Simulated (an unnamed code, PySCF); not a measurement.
Gas-phase reaction (SMILES): C=C(C)CCC + 4 C (CH4) -> C=C (C2H4) [ethene] + 4 CC (C2H6) [ethane]; bond separation energy.

Each molecule is optimised on its own at B3LYP-D3(BJ)/def2-TZVP (unnamed code), one conformer each, not searched for the lowest. Correlated levels leave the core frozen unless marked. Spin-orbit coupling is left out. No relativistic terms. CBS marks a two-point X^-3 extrapolation of the correlation energy; Hartree-Fock from the larger set. The bracket is a focal-point correction in the basis named. Thermal terms are rigid-rotor harmonic-oscillator values from B3LYP-D3(BJ) frequencies (unnamed code or PySCF) at 298.15 K and 1 atm. 1 Eh = 627.5095 kcal/mol.

```
species     E, RI-MP2/CBS(cc-pVTZ,cc-pVQZ)+[CCSD(T)-MP2]/cc-pVTZ (unnamed code) (Eh)  E, wB97X-V/def2-TZVPD (unnamed code) (Eh)  H - E (Eh)
----------  ------------------------------------------------------------------  -----------------------------------  ----------
C=C(C)CCC                                                           -235.52968                           -235.86664     0.17361
C (CH4)                                                              -40.46125                            -40.51531     0.04840
C=C (C2H4)                                                           -78.47961                            -78.58890     0.05494
CC (C2H6)                                                            -79.71807                            -79.82947     0.07887
```

Work out ΔE and ΔH at 298.15 K at the first level, then ΔH at the second.


1. ΔE = [(-78.47961) + 4×(-79.71807)] - [(-235.52968) + 4×(-40.46125)] = 0.02279 Eh = 14.3 kcal/mol at RI-MP2/CBS(cc-pVTZ,cc-pVQZ)+[CCSD(T)-MP2]/cc-pVTZ.
2. The terms H - E add up to 0.00321 Eh, so ΔH = (0.02279 + (0.00321))×627.5095 = 16.3 kcal/mol.
3. At wB97X-V/def2-TZVPD the same steps give ΔE = 13.2 and ΔH = 15.3 kcal/mol, a shift of -1.0 from the first level.
4. Tabulated enthalpies of formation (C=C(C)CCC -14.2 kcal/mol, CRC Handbook; C (CH4) -17.8 kcal/mol, ATcT 1.112; C=C (C2H4) 12.6 kcal/mol, ATcT 1.112; CC (C2H6) -20.0 kcal/mol, ATcT 1.112) give ΔH = 18.0, so the errors are -1.7 and -2.7 kcal/mol; the tables hold anharmonic motion, scalar relativity, and any other conformers, which both levels lack, and core correlation, which the frozen-core level lacks. G2/97 and CRC values are older and not checked against later work.
